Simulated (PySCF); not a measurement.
# One shape, several levels: C5H7N (1-methylpyrrole)

Aim: a comparison of 6 runs (HF/STO-3G, HF/3-21G, B2PLYP/6-31G*, B3LYP/6-31G*, wB97M-V/6-31G*, SCS-MP2/6-31G*) of C5H7N (1-methylpyrrole). The job is set up through a Python script.

Program for the calculation: PySCF 2.14.0.

1 further run of the same task is left out (set aside as unsound or not needed).

## 1. The system as given

C5H7N: 13 atoms, total charge 0, spin state singlet. SMILES: `Cn1cccc1`. One bond was lengthened or shortened from a relaxed shape.

Bond lengths: C1–N2 1.434 Å, N2–C3 1.358 Å, C3–C4 1.368 Å, C4–C5 1.407 Å, N2–C6 1.358 Å, C5–C6 1.368 Å, C1–H7 1.095 Å, C1–H8 1.254 Å, C1–H9 1.090 Å, C3–H10 1.073 Å, C4–H11 1.072 Å, C5–H12 1.072 Å, C6–H13 1.073 Å. Some angles: C1–N2–C3 125.6°, C1–N2–C6 125.6°, C3–N2–C6 108.7°, N2–C3–C4 108.7°, C3–C4–C5 107.0°, C4–C5–C6 107.0°, N2–C6–C5 108.7°, N2–C1–H7 111.1°, N2–C1–H8 109.9°, N2–C1–H9 109.9°.

## 2. A single-point energy at HF/STO-3G (run 1)

Contents of run.py:

```python
from pyscf import gto, scf

mol = gto.M(
    atom='''
C   -0.226556  -0.631344   1.683212
N   -0.050356  -0.028994   0.393572
C    0.456084  -0.646074  -0.705268
C    0.518164   0.261076  -1.727778
C    0.033234   1.482436  -1.223868
C   -0.304196   1.269106   0.084862
H    0.676124  -0.527174   2.294422
H   -0.479490  -1.852360   1.552220
H   -1.055086  -0.153114   2.205972
H    0.729074  -1.683304  -0.681088
H    0.867374   0.073386  -2.724108
H   -0.058396   2.405196  -1.762358
H   -0.710146   1.941866   0.815182
''',
    max_memory=1860,
    basis='sto-3g',
    charge=0,
    verbose=3,
)

myscf = scf.RHF(mol)
myscf.conv_tol = 1e-10
myscf.kernel()
if not myscf.converged:
    myscf = myscf.newton().run(myscf.mo_coeff, myscf.mo_occ)

energy = myscf.e_tot
print('E(%s) = %.9f' % ('HF', energy))
```

Launch:

```
$ OMP_NUM_THREADS=1 python run.py
```

What it wrote:

```text
converged SCF energy = -244.786271770161
E(HF) = -244.786271770
```

Run time: 0.68 s. Hardware: 1 thread of Arm Neoverse V2, shared host; peak memory 0.1 GiB.

## 3. The energy at HF/3-21G (run 2)

Contents of job.py:

```python
from pyscf import gto, scf

mol = gto.M(
    atom='''
C   -0.226556  -0.631344   1.683212
N   -0.050356  -0.028994   0.393572
C    0.456084  -0.646074  -0.705268
C    0.518164   0.261076  -1.727778
C    0.033234   1.482436  -1.223868
C   -0.304196   1.269106   0.084862
H    0.676124  -0.527174   2.294422
H   -0.479490  -1.852360   1.552220
H   -1.055086  -0.153114   2.205972
H    0.729074  -1.683304  -0.681088
H    0.867374   0.073386  -2.724108
H   -0.058396   2.405196  -1.762358
H   -0.710146   1.941866   0.815182
''',
    verbose=3,
    basis='3-21g',
    max_memory=1860,
    charge=0,
)

calc0 = scf.RHF(mol)
calc0.conv_tol = 1e-10
calc0.kernel()
if not calc0.converged:
    calc0 = calc0.newton().run(calc0.mo_coeff, calc0.mo_occ)

e_tot = calc0.e_tot
print('Final energy', e_tot)
```

Launch:

```
$ OMP_NUM_THREADS=1 python job.py
```

What it wrote:

```text
converged SCF energy = -246.445188839227
Final energy -246.445188839227
```

It took 0.84 s on 1 thread of Arm Neoverse V2, shared host; peak memory 0.12 GiB.

Runs 3 to 4 aren't shown in full; the table further down has their settings and results.

## 4. The energy at wB97M-V/6-31G(d) (spherical functions) (run 5)

Contents of run.py:

```python
from pyscf import gto, dft

system = gto.M(
    atom='''
C     -0.226556    -0.631344     1.683212
N     -0.050356    -0.028994     0.393572
C      0.456084    -0.646074    -0.705268
C      0.518164     0.261076    -1.727778
C      0.033234     1.482436    -1.223868
C     -0.304196     1.269106     0.084862
H      0.676124    -0.527174     2.294422
H     -0.479490    -1.852360     1.552220
H     -1.055086    -0.153114     2.205972
H      0.729074    -1.683304    -0.681088
H      0.867374     0.073386    -2.724108
H     -0.058396     2.405196    -1.762358
H     -0.710146     1.941866     0.815182
''',
    verbose=3,
    basis='6-31g*',
    max_memory=1860,
)

calc0 = dft.RKS(system, xc='wb97m-v')
calc0.conv_tol = 1e-10
calc0.nlcgrids.level = 1
calc0.grids.level = 5
calc0.kernel()
if not calc0.converged:
    calc0 = calc0.newton().run(calc0.mo_coeff, calc0.mo_occ)

etot = calc0.e_tot
print('Final energy', etot)
```

Launch:

```
$ OMP_NUM_THREADS=1 python run.py
```

What it wrote:

```text
converged SCF energy = -249.347193346918
Final energy -249.34719334691778
```

Wall time 2.8 min (1 thread of Arm Neoverse V2, shared host); peak memory 0.56 GiB.

## 5. The energy at SCS-MP2/6-31G(d) (spherical functions) (run 6)

Contents of run.py:

```python
from pyscf import gto, scf, mp

system = gto.Mole()
system.atom = '''
C   -0.226556  -0.631344   1.683212
N   -0.050356  -0.028994   0.393572
C    0.456084  -0.646074  -0.705268
C    0.518164   0.261076  -1.727778
C    0.033234   1.482436  -1.223868
C   -0.304196   1.269106   0.084862
H    0.676124  -0.527174   2.294422
H   -0.479490  -1.852360   1.552220
H   -1.055086  -0.153114   2.205972
H    0.729074  -1.683304  -0.681088
H    0.867374   0.073386  -2.724108
H   -0.058396   2.405196  -1.762358
H   -0.710146   1.941866   0.815182
'''
system.basis = '6-31g*'
system.charge = 0
system.verbose = 4
system.max_memory = 1860
system.build()

mf = scf.RHF(system)
mf.conv_tol = 1e-10
mf.kernel()
if not mf.converged:
    mf = mf.newton().run(mf.mo_coeff, mf.mo_occ)

pt = mp.MP2(mf, frozen=6).run()
etot = mf.e_tot + 1.2 * pt.e_corr_os + pt.e_corr_ss / 3
print('E(%s) = %.9f' % ('SCS-MP2', etot))
```

Launch:

```
$ OMP_NUM_THREADS=1 python run.py
```

What it wrote:

```text
PySCF version 2.14.0

[... 69 lines left out ...]
converged SCF energy = -247.822423040227
[... 1 line left out ...]
******** <class 'pyscf.mp.mp2.RMP2'> ********
nocc = 16, nmo = 92
frozen orbitals 6
E(RMP2) = -248.620282178962  E_corr = -0.797859138734772
E(SCS-RMP2) = -248.598726679045  E_corr = -0.776303638818444
E_corr(same-spin) = -0.208993070380711
E_corr(oppo-spin) = -0.588866068354061
E(SCS-MP2) = -248.598726679
```

It took 2.8 s on 1 thread of Arm Neoverse V2, shared host; peak memory 0.26 GiB.

## 6. Overview of the runs

```csv
run,level,frozen core orbitals,integration grid,energy (Eh),dipole moment (D) of the reference,HOMO energy (eV),LUMO energy (eV),wall time
1,HF/STO-3G,–,–,-244.786272,2.11,-6.35,8.86,0.68 s
2,HF/3-21G,–,–,-246.445189,2.20,-7.95,5.44,0.84 s
3,B2PLYP/6-31G* (spherical functions),6,5,-249.168852,1.99,-6.44,2.94,32 s
4,B3LYP/6-31G* (spherical functions),–,5,-249.459514,1.98,-5.43,1.29,31 s
5,wB97M-V/6-31G* (spherical functions),–,5,-249.347193,2.04,-7.85,3.66,2.8 min
6,SCS-MP2/6-31G* (spherical functions),6,–,-248.598727,1.99,-7.81,5.30,2.8 s
```

## 7. What came out

| quantity | value |
| --- | --- |
| run 6: total energy | -248.59873 Eh |
| run 6: dipole moment (Hartree–Fock density) | 1.99 D |
| run 6: HOMO energy (Hartree–Fock orbitals) | -7.81 eV |
| run 6: LUMO energy (Hartree–Fock orbitals) | 5.30 eV |
| run 6: HOMO–LUMO gap (Hartree–Fock orbitals) | 13.12 eV |
| run 6: correlation energy (6 core orbitals frozen) | -776.3 mEh |

**Reading.** Over runs 1, 2, 3, 4, 5 the dipole moment (its size) runs from 1.98 D (B3LYP/6-31G*) to 2.20 D (HF/3-21G). The two ends differ in method and basis. Over runs 1, 2, 3, 4, 5 the HOMO–LUMO gap runs from 6.72 eV (B3LYP/6-31G*) to 15.21 eV (HF/STO-3G). Totals of different functionals can't be ranked against each other. In run 1 the basis is minimal, so the values are rough. All runs together took 3.9 min, the longest 2.8 min.
